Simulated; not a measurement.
```xyz
18

C     2.304   -0.618    0.365
C     1.242    0.392   -0.028
C    -0.163   -0.192   -0.098
N    -0.559   -0.666    1.220
C    -1.133    0.816   -0.723
N    -2.511    0.390   -0.871
H     3.287   -0.149    0.448
H     2.059   -1.082    1.322
H     2.378   -1.416   -0.380
H     1.234    1.224    0.689
H     1.486    0.835   -1.000
H    -0.134   -1.076   -0.751
H    -1.454   -1.139    1.183
H    -0.654    0.115    1.861
H    -1.126    1.730   -0.115
H    -0.759    1.104   -1.712
H    -2.572   -0.447   -1.438
H    -2.925    0.179    0.028
```

Charge 0, multiplicity 1.

List the CAM-B3LYP/def2-TZVPP orbital energies in eV (the Gaussian-basis code of the program). (Estimate.)

The program gave: Occupied: -390.97, -390.95, -279.34, -279.20, -278.54, -278.18, -26.93, -25.82, -23.16, -21.15, -18.93, -17.84, -15.80, -15.30, -14.41, -14.04, -13.37, -12.83, -12.33, -11.58, -11.21, -10.84, -10.65, -8.87, -8.00. Lowest empty: 1.53, 2.29, 2.43, 2.91, 3.53, 3.72, 4.02, 4.12.
